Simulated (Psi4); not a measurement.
# HO2 (hydroperoxy) at UM06-L/cc-pVDZ (sweep point 6)

Aim: the vertical ionisation energy of HO2 (hydroperoxy) at UM06-L/cc-pVDZ (sweep point 6), from 2 runs. 

The results are computed with Psi4 1.11.

4 further runs of the same task are left out: 4 set aside as unsound or not needed.

### Step 1. Starting point

HO2 has 3 atoms, charge 0, and is taken as a doublet. SMILES: `[O]O`. Geometry: relaxed at GFN2-xTB.

Bond lengths: O1–O2 1.302 Å, O2–H3 0.983 Å. Angles: O1–O2–H3 108.4°.

### Step 2. The energy at UM06-L/cc-pVDZ (sweep point 6)

input.dat

```
memory 1600 mb

molecule {
  0 2
  O     -0.69250904     1.79053440    -0.17795551
  O     -0.45317522    -0.65490349    -0.31832437
  H      1.14568426    -1.13563091     0.49627987
  units bohr
  symmetry c1
}

set {
  basis                cc-pVDZ
  reference            uks
  puream               true
  scf_type             pk
  dft_radial_points    99
  dft_spherical_points 590
  maxiter              150
}

e, wfn = energy("m06-l", return_wfn=True)
```

Run with:

```bash
$ psi4 -i input.dat -o output.dat -n 1
```

output.dat:

```text
[...]
  Running in c1 symmetry.
[...]
  Nuclear repulsion =   32.582963938288088
[...]
  Multiplicity = 2
[...]
  Nalpha       = 9
  Nbeta        = 8
[...]
    Number of basis functions: 33
[...]
   @UKS iter   1:  -150.85318025084791   -3.09130e-01   1.00659e-02 ADIIS/DIIS
[...]
   @UKS iter   9:  -150.89900803024327   -2.58711e-09   4.62999e-07 DIIS
[...]
   @S^2 Observed:                7.529626512E-01
[...]
    Orbital Energies [Eh]
    ---------------------
    Alpha Occupied:
       1A    -19.095750     2A    -19.046505     3A     -1.179776
       4A     -0.839120     5A     -0.527010     6A     -0.448452
       7A     -0.439181     8A     -0.244220     9A     -0.243132
    Alpha Virtual:
      10A      0.025194    11A      0.108880    12A      0.511885
      13A      0.814773    14A      0.827548    15A      0.887543
      16A      0.906812    17A      0.933668    18A      0.995269
      19A      1.264376    20A      1.268703    21A      1.430642
      22A      1.733650    23A      2.012347    24A      2.125807
      25A      2.360867    26A      2.509700    27A      2.525942
[...]
  @UKS Final Energy:  -150.89900803024327
   => Energetics <=
    Nuclear Repulsion Energy =             32.5829639382880885
    One-Electron Energy =                -272.0051148956999896
    Two-Electron Energy =                 105.9777529182632634
    DFT Exchange-Correlation Energy =     -17.4546099910946388
    Empirical Dispersion Energy =           0.0000000000000000
    VV10 Nonlocal Energy =                  0.0000000000000000
    Total Energy =                       -150.8990080302432659
[...]
 Multipole Moments:
 ------------------------------------------------------------------------------------
     Multipole            Electronic (a.u.)      Nuclear  (a.u.)        Total (a.u.)
 ------------------------------------------------------------------------------------
 L = 1.  Multiply by 2.5417464519 to convert [e a0] to [Debye]
 Dipole X            :         -0.1957380            0.8968994            0.7011614
 Dipole Y            :          0.2735420           -0.8228382           -0.5492962
 Dipole Z            :         -0.0000000           -0.0000000           -0.0000000
 Magnitude           :                                                    0.8907040
[...]
```

Wall time 5.1 s (1 thread of Intel Xeon 6975P-C (Granite Rapids), shared host); peak memory 0.63 GiB.

### Step 3. The singlet cation at the same level

calc.in

```
memory 1600 MB

molecule {
  1 1
  O     -0.69250904     1.79053440    -0.17795551
  O     -0.45317522    -0.65490349    -0.31832437
  H      1.14568426    -1.13563091     0.49627987
  units au
  symmetry c1
}

set {
  basis cc-pVDZ
  reference rks
  puream true
  scf_type pk
  dft_radial_points 99
  dft_spherical_points 590
}

energy_value = energy('m06-l')
```

Run with:

```bash
$ psi4 calc.in calc.out -n 1
```

calc.out:

```text
[...]
  Running in c1 symmetry.
[...]
  Nuclear repulsion =   32.582963938288088
[...]
  Multiplicity = 1
[...]
  Nalpha       = 8
  Nbeta        = 8
[...]
    Number of basis functions: 33
[...]
   @RKS iter   1:  -150.44276744087483    1.01283e-01   5.59298e-03 DIIS/ADIIS
[...]
   @RKS iter   8:  -150.45463053293662   -8.48473e-10   2.57869e-07 DIIS
[...]
    Orbital Energies [Eh]
    ---------------------
    Doubly Occupied:
       1A    -19.579447     2A    -19.555848     3A     -1.618221
       4A     -1.253807     5A     -0.946207     6A     -0.860274
       7A     -0.853730     8A     -0.661794
[...]
  @RKS Final Energy:  -150.45463053293662
   => Energetics <=
    Nuclear Repulsion Energy =             32.5829639382880885
    One-Electron Energy =                -264.4235151299591280
    Two-Electron Energy =                  98.3305827830411658
    DFT Exchange-Correlation Energy =     -16.9446621243067597
    Empirical Dispersion Energy =           0.0000000000000000
    VV10 Nonlocal Energy =                  0.0000000000000000
    Total Energy =                       -150.4546305329366191
[...]
 Multipole Moments:
 ------------------------------------------------------------------------------------
     Multipole            Electronic (a.u.)      Nuclear  (a.u.)        Total (a.u.)
 ------------------------------------------------------------------------------------
 L = 1.  Multiply by 2.5417464519 to convert [e a0] to [Debye]
 Dipole X            :         -0.0415491            0.8968994            0.8553503
 Dipole Y            :          0.2457064           -0.8228382           -0.5771318
 Dipole Z            :         -0.0000000           -0.0000000           -0.0000000
 Magnitude           :                                                    1.0318456
[...]
```

It took 3.9 s on 1 thread of Intel Xeon 6975P-C (Granite Rapids), shared host; peak memory 0.63 GiB.

### Step 4. Results

Level: UM06-L/cc-pVDZ (sweep point 6).

```
                                          quantity          value
                         doublet HO2: total energy  -150.89901 Eh
                        doublet HO2: dipole moment         2.26 D
   doublet HO2: HOMO energy (highest over α and β)       -5.88 eV
    doublet HO2: LUMO energy (lowest over α and β)       -3.85 eV
                                 doublet HO2: ⟨S²⟩          0.753
                      singlet cation: total energy  -150.45463 Eh
                       singlet cation: HOMO energy      -18.01 eV
                       singlet cation: LUMO energy      -17.37 eV
                     singlet cation: HOMO–LUMO gap        0.64 eV
vertical ionisation energy (to the singlet cation)      12.092 eV
```

The vertical ionisation energy comes to 12.09 eV (1167 kJ/mol). Only the singlet of the ionised species was computed; a triplet could lie lower.
